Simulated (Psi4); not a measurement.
# SiNH4F (SMILES N[SiH2]F): MN15/def2-TZVP (sweep point 3)

Aim: the vertical singlet–triplet gap of SiNH4F at MN15/def2-TZVP (sweep point 3), from 2 runs. 

Program for the calculation: Psi4 1.11.

### Step 1. The system as given

SiNH4F has 7 atoms, charge 0, and is taken as a singlet. SMILES: `N[SiH2]F`. Geometry: relaxed at PBE0-D4/def2-TZVP. This is one conformer, not always the lowest.

Bond lengths: N1–Si2 1.696 Å, Si2–F3 1.605 Å, N1–H4 1.006 Å, N1–H5 1.006 Å, Si2–H6 1.479 Å, Si2–H7 1.479 Å. Angles: N1–Si2–F3 114.6°, N1–Si2–H6 108.3°, N1–Si2–H7 108.3°, F3–Si2–H6 105.8°, F3–Si2–H7 105.8°, Si2–N1–H4 122.0°, Si2–N1–H5 122.0°, H6–Si2–H7 114.0°, H4–N1–H5 111.8°.

### Step 2. The energy at MN15/def2-TZVP (sweep point 3)

Contents of calc.in:

```
memory 1.6 GB

molecule system {
  0 1
  N     -0.761500     0.339000    -0.625200
  Si     0.531100    -0.115700     0.373400
  F      0.515100    -1.653900     0.829800
  H     -0.786600     0.105100    -1.603600
  H     -1.682200     0.513500    -0.258400
  H      0.455900     0.676200     1.620700
  H      1.789400     0.068000    -0.382300
  symmetry c1
}

set basis def2-TZVP
set puream true
set scf_type pk
set dft_radial_points 99
set dft_spherical_points 590

energy("mn15")
```

Started as:

```bash
psi4 -n 1 calc.in calc.out
```

calc.out:

```text
[...]
  Running in c1 symmetry.
[...]
  Nuclear repulsion =  118.587946664010346
[...]
  Multiplicity = 1
[...]
  Nalpha       = 17
  Nbeta        = 17
[...]
    Number of basis functions: 123
[...]
   @RKS iter   1:  -446.14235737582737   -3.28404e-01   7.06973e-03 DIIS/ADIIS
[...]
   @RKS iter   8:  -446.41520327290738   -7.53654e-08   3.38251e-07 DIIS
[...]
    Orbital Energies [Eh]
    ---------------------
    Doubly Occupied:
       1A    -65.286100     2A    -24.260314     3A    -14.088208
       4A     -5.178053     5A     -3.701934     6A     -3.699737
       7A     -3.699351     8A     -1.209218     9A     -0.907357
      10A     -0.599312    11A     -0.551465    12A     -0.514320
      13A     -0.494977    14A     -0.491413    15A     -0.418423
      16A     -0.370455    17A     -0.333730
[...]
  @RKS Final Energy:  -446.41520327290738
   => Energetics <=
    Nuclear Repulsion Energy =            118.5879466640103459
    One-Electron Energy =                -853.7428441633870762
    Two-Electron Energy =                 311.4441550056642427
    DFT Exchange-Correlation Energy =     -22.7044607791949034
    Empirical Dispersion Energy =           0.0000000000000000
    VV10 Nonlocal Energy =                  0.0000000000000000
    Total Energy =                       -446.4152032729073767
[...]
 Multipole Moments:
 ------------------------------------------------------------------------------------
     Multipole            Electronic (a.u.)      Nuclear  (a.u.)        Total (a.u.)
 ------------------------------------------------------------------------------------
 L = 1.  Multiply by 2.5417464519 to convert [e a0] to [Debye]
 Dipole X            :          0.7619224           -1.2795139           -0.5175914
 Dipole Y            :         -3.6871295            4.0745897            0.3874603
 Dipole Z            :          1.6264779           -2.0888265           -0.4623486
 Magnitude           :                                                    0.7948538
[...]
```

Run time: 21 s. Hardware: 1 thread of AMD EPYC 9R45 (Zen 5), shared host; peak memory 0.8 GiB.

### Step 3. The triplet, same level

Contents of job.dat:

```
memory 1600 mb

molecule m {
  0 3
  N     -0.761500     0.339000    -0.625200
  Si     0.531100    -0.115700     0.373400
  F      0.515100    -1.653900     0.829800
  H     -0.786600     0.105100    -1.603600
  H     -1.682200     0.513500    -0.258400
  H      0.455900     0.676200     1.620700
  H      1.789400     0.068000    -0.382300
  symmetry c1
}

set {
  basis def2-TZVP
  reference uks
  puream true
  scf_type pk
  dft_radial_points 99
  dft_spherical_points 590
  maxiter 150
}

e_tot = energy('mn15')
```

Started as:

```bash
psi4 job.dat job.out -n 1
```

job.out:

```text
[...]
  Running in c1 symmetry.
[...]
  Nuclear repulsion =  118.587946664010346
[...]
  Multiplicity = 3
[...]
  Nalpha       = 18
  Nbeta        = 16
[...]
    Number of basis functions: 123
[...]
   @UKS iter   1:  -445.76038032124285    5.35728e-02   7.58238e-03 DIIS/ADIIS
[...]
   @UKS iter  14:  -446.15827234837070   -1.06053e-07   6.48833e-07 DIIS
[...]
   @S^2 Observed:                2.002580747E+00
[...]
    Orbital Energies [Eh]
    ---------------------
    Alpha Occupied:
       1A    -65.322383     2A    -24.287330     3A    -14.239343
       4A     -5.215667     5A     -3.740072     6A     -3.738176
       7A     -3.735190     8A     -1.234710     9A     -1.053937
      10A     -0.674364    11A     -0.668573    12A     -0.575622
      13A     -0.536941    14A     -0.516114    15A     -0.488956
      16A     -0.459250    17A     -0.393114    18A     -0.098377
    Alpha Virtual:
      19A      0.022842    20A      0.052774    21A      0.066016
      22A      0.069929    23A      0.098394    24A      0.190607
      25A      0.194705    26A      0.210825    27A      0.224999
[...]
  @UKS Final Energy:  -446.15827234837070
   => Energetics <=
    Nuclear Repulsion Energy =            118.5879466640103459
    One-Electron Energy =                -851.6906949700457972
    Two-Electron Energy =                 309.5738536422657603
    DFT Exchange-Correlation Energy =     -22.6293776846010388
    Empirical Dispersion Energy =           0.0000000000000000
    VV10 Nonlocal Energy =                  0.0000000000000000
    Total Energy =                       -446.1582723483707014
[...]
 Multipole Moments:
 ------------------------------------------------------------------------------------
     Multipole            Electronic (a.u.)      Nuclear  (a.u.)        Total (a.u.)
 ------------------------------------------------------------------------------------
 L = 1.  Multiply by 2.5417464519 to convert [e a0] to [Debye]
 Dipole X            :          1.1830500           -1.2795139           -0.0964639
 Dipole Y            :         -3.4154200            4.0745897            0.6591697
 Dipole Z            :          1.8243387           -2.0888265           -0.2644878
 Magnitude           :                                                    0.7167731
[...]
```

Run time: 55 s. Hardware: 1 thread of AMD EPYC 9R45 (Zen 5), shared host; peak memory 0.8 GiB.

### Step 4. Outcome

Level: MN15/def2-TZVP (sweep point 3).

| quantity | value |
| --- | --- |
| singlet: total energy | -446.41520 Eh |
| singlet: dipole moment | 2.02 D |
| singlet: HOMO energy | -9.08 eV |
| singlet: LUMO energy | 1.34 eV |
| singlet: HOMO–LUMO gap | 10.42 eV |
| triplet: total energy | -446.15827 Eh |
| triplet: dipole moment | 1.82 D |
| triplet: HOMO energy (highest over α and β) | -2.68 eV |
| triplet: ⟨S²⟩ | 2.003 |
| vertical energy of the triplet above the singlet | 6.991 eV |

At this shape the triplet lies 6.99 eV (161 kcal/mol) above the singlet.
